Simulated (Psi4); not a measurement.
# C3HN+ (SMILES [CH+]=[C]C#N): UHSE03/cc-pwCVTZ (density fitting)

Aim: the vertical doublet–quartet gap of C3HN+ at UHSE03/cc-pwCVTZ (density fitting), from 2 runs. Input form: a Python script.

The calculation is run with Psi4 1.11.

2 further runs of the same task are left out: 1 that didn't finish, 1 set aside as unsound or not needed.

### 1 The system as given

C3HN+ has 5 atoms, charge +1, and is taken as a doublet. As SMILES, `[CH+]=[C]C#N`. The coordinates come from a GFN2-xTB relaxation.

Bond lengths: C1–C2 1.225 Å, C2–C3 1.354 Å, C3–N4 1.150 Å, C1–H5 1.070 Å. Angles: C1–C2–C3 179.6°, C2–C3–N4 178.0°, C2–C1–H5 179.1°.

### 2 The energy at UHSE03/cc-pwCVTZ (density fitting)

The input, c3hn.xyz:

```xyz
5
C3HN
C     -0.469000     1.146180    -0.370260
C     -0.031310     0.059150    -0.012640
C      0.459660    -1.141590     0.375610
N      0.905610    -2.157750     0.678870
H     -0.864950     2.094010    -0.671570
```

The input, run.py:

```python
import psi4

psi4.set_memory(1600000000)
psi4.set_num_threads(1)
psi4.core.set_output_file('c3hn.out', False)

with open('c3hn.xyz') as f:
    atoms = ''.join(f.readlines()[2:])
molecule = psi4.geometry('1 2\n' + atoms + 'no_reorient\nno_com')

psi4.set_options({
    'basis': 'cc-pwCVTZ',
    'reference': 'uks',
    'scf_type': 'df',
})

e_tot = psi4.energy("hse03")
print(f'total energy {e_tot:.8f} hartree = {e_tot * 27.211386:.5f} eV')
```

Launch:

```console
$ python run.py
```

c3hn.out (excerpt; [...] marks lines left out):

```text
[...]
  Running in c1 symmetry.
[...]
  Nuclear repulsion =   77.149708878245079
[...]
  Multiplicity = 2
[...]
  Nalpha       = 13
  Nbeta        = 12
[...]
    Number of basis functions: 186
[...]
   @DF-UKS iter   1:  -169.20867374684079   -2.61283e-01   2.45804e-03 DIIS/ADIIS
[...]
   @DF-UKS iter  11:  -169.29695425051409   -8.49627e-08   3.40794e-07 DIIS
[...]
   @S^2 Observed:                7.735520654E-01
[...]
    Orbital Energies [Eh]
    ---------------------
    Alpha Occupied:
       1A    -14.711288     2A    -10.611599     3A    -10.602902
       4A    -10.573327     5A     -1.254651     6A     -1.144186
       7A     -0.990500     8A     -0.849635     9A     -0.714431
      10A     -0.695064    11A     -0.670382    12A     -0.635479
      13A     -0.607349
    Alpha Virtual:
      14A     -0.374872    15A     -0.354602    16A     -0.169606
      17A     -0.164625    18A     -0.148217    19A     -0.120405
      20A     -0.093634    21A     -0.038447    22A      0.013634
      23A      0.024410    24A      0.090261    25A      0.093530
[...]
  @DF-UKS Final Energy:  -169.29695425051409
   => Energetics <=
    Nuclear Repulsion Energy =             77.1497088782450788
    One-Electron Energy =                -372.4894185801006188
    Two-Electron Energy =                 144.0592077858639755
    DFT Exchange-Correlation Energy =     -18.0164523345225227
    Empirical Dispersion Energy =           0.0000000000000000
    VV10 Nonlocal Energy =                  0.0000000000000000
    Total Energy =                       -169.2969542505140907
[...]
 Multipole Moments:
 ------------------------------------------------------------------------------------
     Multipole            Electronic (a.u.)      Nuclear  (a.u.)        Total (a.u.)
 ------------------------------------------------------------------------------------
 L = 1.  Multiply by 2.5417464519 to convert [e a0] to [Debye]
 Dipole X            :        -10.2563603            9.8840613           -0.3722989
 Dipole Y            :         24.7319435          -23.8630836            0.8688599
 Dipole Z            :         -7.8954350            7.6284086           -0.2670264
 Magnitude           :                                                    0.9822562
[...]
```

On the terminal:

```text
total energy -169.29695425 hartree = -4606.80477 eV
```

Wall time 14 s (1 thread of Intel Xeon 6975P-C (Granite Rapids), shared host); peak memory 0.87 GiB.

### 3 The quartet at the same level

The input, job.py:

```python
import psi4

psi4.set_memory(1600000000)
psi4.set_num_threads(1)
psi4.core.set_output_file('output.dat', False)

molecule = psi4.geometry("""
1 4
C     -0.469000     1.146180    -0.370260
C     -0.031310     0.059150    -0.012640
C      0.459660    -1.141590     0.375610
N      0.905610    -2.157750     0.678870
H     -0.864950     2.094010    -0.671570
no_reorient
no_com
""")

psi4.set_options({
    'basis': 'cc-pwCVTZ',
    'reference': 'uks',
    'scf_type': 'df',
})

E = psi4.energy('HSE03')
print(f'total energy {E:.8f} hartree = {E * 27.211386:.5f} eV')
for k, v in sorted(psi4.core.scalar_variables().items()):
    print(f'{k:45s} {v:18.10f}')
```

Launch:

```console
$ python job.py
```

output.dat (excerpt; [...] marks lines left out):

```text
[...]
  Running in c1 symmetry.
[...]
  Nuclear repulsion =   77.149708878245079
[...]
  Multiplicity = 4
[...]
  Nalpha       = 14
  Nbeta        = 11
[...]
    Number of basis functions: 186
[...]
   @DF-UKS iter   1:  -169.05343916158157   -1.06048e-01   2.34835e-03 ADIIS/DIIS
[...]
   @DF-UKS iter  12:  -169.14178057740145   -2.28350e-07   5.87519e-07 DIIS
[...]
   @S^2 Observed:                3.795794318E+00
[...]
    Orbital Energies [Eh]
    ---------------------
    Alpha Occupied:
       1A    -14.714628     2A    -10.616002     3A    -10.611547
       4A    -10.571876     5A     -1.276058     6A     -1.179744
       7A     -0.993254     8A     -0.853083     9A     -0.738242
      10A     -0.722621    11A     -0.680972    12A     -0.664621
      13A     -0.649805    14A     -0.441004
    Alpha Virtual:
      15A     -0.379693    16A     -0.188120    17A     -0.175844
      18A     -0.168730    19A     -0.123658    20A     -0.102945
      21A     -0.044649    22A      0.007561    23A      0.009428
      24A      0.084749    25A      0.087936    26A      0.090812
[...]
  @DF-UKS Final Energy:  -169.14178057740145
   => Energetics <=
    Nuclear Repulsion Energy =             77.1497088782450788
    One-Electron Energy =                -372.2314977809369339
    Two-Electron Energy =                 143.9947637590543081
    DFT Exchange-Correlation Energy =     -18.0547554337638729
    Empirical Dispersion Energy =           0.0000000000000000
    VV10 Nonlocal Energy =                  0.0000000000000000
    Total Energy =                       -169.1417805774014482
[...]
 Multipole Moments:
 ------------------------------------------------------------------------------------
     Multipole            Electronic (a.u.)      Nuclear  (a.u.)        Total (a.u.)
 ------------------------------------------------------------------------------------
 L = 1.  Multiply by 2.5417464519 to convert [e a0] to [Debye]
 Dipole X            :        -10.2304713            9.8840613           -0.3464100
 Dipole Y            :         24.6719599          -23.8630836            0.8088763
 Dipole Z            :         -7.8767977            7.6284086           -0.2483890
 Magnitude           :                                                    0.9143182
[...]
```

The script printed:

```text
total energy -169.14178058 hartree = -4602.58228 eV
CURRENT ENERGY                                   -169.1417805774
CURRENT REFERENCE ENERGY                         -169.1417805774
DD SOLVATION ENERGY                                 0.0000000000
DFT FUNCTIONAL TOTAL ENERGY                      -169.1417805774
DFT TOTAL ENERGY                                 -169.1417805774
DFT VV10 ENERGY                                     0.0000000000
DFT XC ENERGY                                     -18.0547554338
GRID ELECTRONS ALPHA                               13.9999999306
GRID ELECTRONS BETA                                11.0000000159
GRID ELECTRONS TOTAL                               24.9999999465
NUCLEAR REPULSION ENERGY                           77.1497088782
ONE-ELECTRON ENERGY                              -372.2314977809
PCM POLARIZATION ENERGY                             0.0000000000
PE ENERGY                                           0.0000000000
SCF ITERATION ENERGY                             -169.1417805774
SCF ITERATIONS                                     12.0000000000
SCF TOTAL ENERGY                                 -169.1417805774
TWO-ELECTRON ENERGY                               143.9947637591
XC GRID RADIAL POINTS                              75.0000000000
XC GRID SPHERICAL POINTS                          302.0000000000
XC GRID TOTAL POINTS                           107839.0000000000
```

Wall time 13 s (1 thread of Intel Xeon 6975P-C (Granite Rapids), shared host); peak memory 0.86 GiB.

### 4 What came out

Level: UHSE03/cc-pwCVTZ (density fitting).

| quantity | value |
| --- | --- |
| doublet: total energy | -169.29695 Eh |
| doublet: HOMO energy (highest over α and β) | -16.25 eV |
| doublet: LUMO energy (lowest over α and β) | -14.37 eV |
| doublet: ⟨S²⟩ | 0.774 |
| quartet: total energy | -169.14178 Eh |
| quartet: HOMO energy (highest over α and β) | -12.00 eV |
| quartet: ⟨S²⟩ | 3.796 |
| vertical energy of the quartet above the doublet | 4.222 eV |

At this shape the quartet lies 4.22 eV (407 kJ/mol) above the doublet.
